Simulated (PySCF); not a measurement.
## Cost of excited-state runs on 1,2,3-pentatriene (SMILES C=C=C=CC)

Atom-mapped SMILES (the numbers label the heavy atoms): `[CH2:1]=[C:2]=[C:3]=[CH:4][CH3:5]`. Each H is labelled by its parent atom.

PySCF with density fitting, on 1 thread of an Intel Xeon Platinum 8488C, shared host. Command: `OMP_NUM_THREADS=1 python excited_run.py task.json out`

(1) How long does each of these runs take, and how much memory?
- first hyperpolarisability, CAM-B3LYP/def2-TZVPD; writes grids
- excited states, CAM-B3LYP/def2-TZVPD; Tamm-Dancoff; spin-orbit couplings; 6 states; 5 triplets; quadratic response for 4 states; IEF-PCM toluene
- excited states, CAM-B3LYP/def2-TZVPD; Tamm-Dancoff; spin-orbit couplings; 6 states; 5 triplets; quadratic response for 4 states; writes grids
- excited states, CAM-B3LYP/def2-TZVPD; two-photon moments; 8 states; quadratic response for 6 states; 0 triplets

## Answers

(1) 
```
                      run                 level  basis functions  wall time  peak memory (GiB)
first hyperpolarisability  CAM-B3LYP/def2-TZVPD              239       26 s               0.83
           excited states  CAM-B3LYP/def2-TZVPD              239       26 s               0.85
           excited states  CAM-B3LYP/def2-TZVPD              239       29 s               0.83
           excited states  CAM-B3LYP/def2-TZVPD              239       29 s               0.83
```
Times from a shared host are rough.
